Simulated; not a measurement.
in.yaml

```yaml
crystal:
  periodic: [false, false, false]
  atoms:
    - {symbol: C, position_ang: [0.000000, 0.000000, 1.794300]}
    - {symbol: Al, position_ang: [0.000000, 0.000000, -0.098300]}
    - {symbol: O, position_ang: [0.000000, 0.000000, -1.696000]}
basis:
  gaussian: {orbitals: "6-31G*"}
magnetization: {spin_polarized: true, initial_magnetization: 3}
correlation: {method: ccsd_t, electrons: outside_noble_gas}
accuracy: high
```

```sh
$ dft run in.yaml --threads 1 --pin off --events-out ev --progress --plain --max-ram 2393MiB
```

Output:

```
873 factors; integrals over basis functions are off by at most 3.4e-9 eV
mean field evaluation 1: about -9638.6673 eV, gradient 3.5e1 eV
mean field evaluation 2: about -9638.7039 eV, gradient 3.5e1 eV
mean field evaluation 4: about -9645.1411 eV, gradient 4.8e0 eV
mean field evaluation 8: about -9645.6306 eV, gradient 6.1e-1 eV
mean field evaluation 16: about -9645.6528 eV, gradient 1.0e-7 eV
mean field evaluation 32: about -9641.0251 eV, gradient 2.3e1 eV
mean field evaluation 64: about -9643.2011 eV, gradient 2.1e-1 eV
mean field evaluation 96: about -9645.6449 eV, gradient 3.3e-1 eV
mean field evaluation 128: about -9644.2639 eV, gradient 1.0e-4 eV
mean field evaluation 160: about -9643.4996 eV, gradient 1.8e0 eV
...
cycle  16  -8.60958517 eV  change    8.0e-8 eV  update   8.0e-8
cycle  17  -8.60958514 eV  change    2.7e-8 eV  update   4.7e-8
cycle  18  -8.60958464 eV  change    5.0e-7 eV  update   9.8e-8
cycle  19  -8.60958469 eV  change   -4.7e-8 eV  update   5.0e-8
cycle  20  -8.60958463 eV  change    6.0e-8 eV  update   2.5e-8
cycle  21  -8.60958462 eV  change    1.1e-8 eV  update   1.6e-8
cycle  22  -8.60958461 eV  change    6.5e-9 eV  update   7.5e-9
cycle  23  -8.60958461 eV  change   5.1e-10 eV  update   3.7e-9
cycle  24  -8.60958461 eV  change   1.4e-10 eV  update   1.9e-9
cycle  25  -8.60958461 eV  change   9.2e-10 eV  update  8.5e-10
perturbative correction -0.35310509 eV, -0.0129763728 hartree
Total energy: -9654.61552636 eV, -354.8005764602 hartree
```

Ran on 1 thread of Intel Xeon, shared host: 46 s wall, 0.19 GiB peak host memory.
